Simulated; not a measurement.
The input, for the program:

```yaml
crystal:
  periodic: [false, false, false]
  atoms:
    - {symbol: O, position_ang: [0.000000, 0.000000, 0.000000]}
    - {symbol: O, position_ang: [0.000000, 0.000000, 1.345600]}
basis:
  gaussian: {orbitals: 6-31G}
total_charge: 1
magnetization: {spin_polarized: false, initial_magnetization: 1}
hamiltonian: {xc: {name: PBE}}
correlation: {method: fic_mrcisd_q, electrons: valence}
output: {forces: true}
```

```sh
$ dft run in.yaml --threads 1 --pin off --events-out ev --progress --plain --max-ram 2393MiB
```

Q: How does this run end?

A: Refused. The input was made wrong on purpose (method needs an active space), so the run isn't a sound calculation of what was asked.
```
Error: this correlation method needs an active space: name one as the reference
```

The CCSD(T)/6-31G run behind this (2 atoms in its input) lasted 0.03 s of wall time on one thread of Arm Neoverse N1. The host was shared with other jobs. The program was a development build.
